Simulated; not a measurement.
Born–Oppenheimer molecular dynamics of C₅H₁₀S (16 atoms, charge 0, multiplicity 1). It starts from a relaxed structure.

These are results of an electronic-structure code, UKS PBE-D4/STO-3G, not measurements.

- ensemble: NVT, Nosé–Hoover chain
- time step: 1 fs
- steps asked: 141
- set temperature: 1500 K
- thermostat: time constant 20 fs, chain length 1
- seed: 751864

First frame:

```xyz
16
Properties=species:S:1:pos:R:3
C 0.138 -1.783 1.034
C 0.229 -0.947 -0.273
C 0.209 0.602 -0.004
C 0.454 1.383 -1.339
C -1.149 1.025 0.614
S -1.378 1.708 2.067
H 0.162 -2.865 0.804
H -0.802 -1.562 1.575
H 0.985 -1.550 1.706
H 1.167 -1.199 -0.810
H -0.616 -1.207 -0.944
H 1.024 0.849 0.711
H 0.480 2.473 -1.154
H 1.419 1.080 -1.787
H -0.352 1.170 -2.066
H -1.993 0.800 -0.087
```

(1) What does the run give?

(2) What happens to the structure?

(3) How do temperature and energy run in time?

Results:

(1) The run went to its last step.

| Property | Result |
| --- | --- |
| steps done | 141 |
| time covered | 141 fs |
| mean temperature over the second half | 1276 K |
| spread of the potential energy over the second half | 71.8 meV per atom |
| mean potential energy of the second half above the start | 144.0 meV per atom |

The conserved energy wandered by up to 14.2 meV per atom (net 2.0 meV per atom), which is poor conservation. The mean temperature of the second half is 15 % below the set value. A run of 0.14 ps of so small a system gives no equilibrium averages. Limits of this set-up: minimal basis.

(2) The same pairs are bonded in the first frame and the last. Pairs count as bonded within 1.25 times the sum of covalent radii (0.12 Å more for H–H). Another seed would give other details.

(3) 
| time (fs) | T (K) | potential energy less start (eV) | conserved less start (meV/atom) |
| --- | --- | --- | --- |
| 0.0 | 1500 | 0.000 | 0.00 |
| 7.0 | 434 | 2.028 | 3.57 |
| 14.0 | 961 | 1.327 | 3.12 |
| 21.0 | 994 | 1.660 | 2.29 |
| 28.0 | 1011 | 2.300 | 4.95 |
| 35.0 | 1281 | 2.768 | 5.76 |
| 42.0 | 1896 | 2.949 | 5.04 |
| 49.0 | 2235 | 3.657 | 7.81 |
| 56.0 | 2356 | 4.807 | 9.53 |
| 63.0 | 2522 | 5.114 | 9.99 |
| 70.0 | 2510 | 4.931 | 14.16 |
| 77.0 | 1930 | 4.783 | 7.17 |
| 84.0 | 2395 | 2.712 | 7.52 |
| 91.0 | 1449 | 2.949 | 5.07 |
| 98.0 | 1016 | 2.749 | 5.00 |
| 105.0 | 1200 | 1.513 | 1.98 |
| 112.0 | 958 | 1.495 | 2.68 |
| 119.0 | 591 | 1.788 | 3.13 |
| 126.0 | 982 | 0.943 | 1.15 |
| 133.0 | 563 | 1.773 | 3.98 |
| 140.0 | 1035 | 1.104 | 2.20 |

Run time: 13 min on 1 thread of Arm Neoverse V1, on a shared host, peak memory 0.13 GiB.
